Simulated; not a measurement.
**Cost against result**

The pair of H$_{2}$S (SMILES S, atoms 1–3) and CS$_{2}$ (SMILES S=C=S, atoms 4–6), both closed shells, in one local arrangement (a lower one may exist), relaxed at PBE0-D4/def2-TZVP:

```
6
angstrom
S -0.1221 -0.1298 -2.3097
H -0.1023 -1.0424 -1.3260
H -0.0495 0.8866 -1.4366
S -0.0526 -1.4435 1.7833
C 0.0913 0.0954 1.6933
S 0.2353 1.6339 1.5957
```

Interaction energies are counterpoise-corrected; the time is that of the whole pair.

Computed with an electronic-structure code (basis: as named in each row); correlated methods freeze the cores. B3LYP uses VWN-RPA correlation. Extrapolation: Hartree–Fock as exp(−7.88 √X), correlation as X^−2.97.

Times are rough, for one single point on 4 threads of a shared host (Intel Xeon Platinum 8488C).

The estimate by CCSD(T) at an estimated basis limit (MP2 extrapolated from triple and quadruple zeta, plus CCSD(T) − MP2 in triple zeta) is -6.5 kJ/mol.

| method | basis | time (s) | interaction energy (kJ/mol) | method less estimate |
| --- | --- | --- | --- | --- |
| HF | STO-3G | under 1 | 4.0 | 10.5 |
| PBE-D4 | STO-3G | under 1 | -5.0 | 1.6 |
| SPW92 | def2-SVP | under 1 | -8.0 | -1.5 |
| PBE-D4 | def2-SVP | under 1 | -6.9 | -0.4 |
| B3LYP-D4 | 6-31G | under 1 | -5.2 | 1.4 |
| PBE0-D4 | def2-SVP | under 1 | -6.4 | 0.1 |
| CCSD(T) | def2-SVP | under 1 | -1.0 | 5.6 |
| PBE-D4 | def2-TZVPPD | 1 | -7.4 | -0.8 |
| revPBE-D4 | def2-TZVPPD | 1 | -6.6 | 0.0 |
| BLYP-D4 | def2-TZVPPD | 1 | -6.5 | 0.1 |
| wB97M-V | def2-SVP | 2 | -4.8 | 1.7 |
| B3LYP-D4 | def2-TZVPPD | 2 | -6.6 | -0.1 |
| HSE06-D4 | def2-TZVPPD | 2 | -6.7 | -0.1 |
| PBE0-D4 | def2-TZVPPD | 2 | -6.7 | -0.1 |
| r2SCAN-D4 | def2-TZVPPD | 2 | -5.4 | 1.1 |
| B2PLYP | def2-TZVPPD | 3 | -1.8 | 4.8 |
| B97M-V | def2-TZVPPD | 4 | -5.6 | 1.0 |
| wB97X-V | def2-TZVPPD | 4 | -5.3 | 1.2 |
| wB97M-V | def2-TZVPPD | 4 | -5.2 | 1.3 |
| MP2 | def2-QZVPPD | 8 | -7.9 | -1.4 |
| CCSD(T) | def2-TZVPPD | 27 | -5.0 | 1.6 |

No T1 diagnostic of these runs exceeds 0.021.
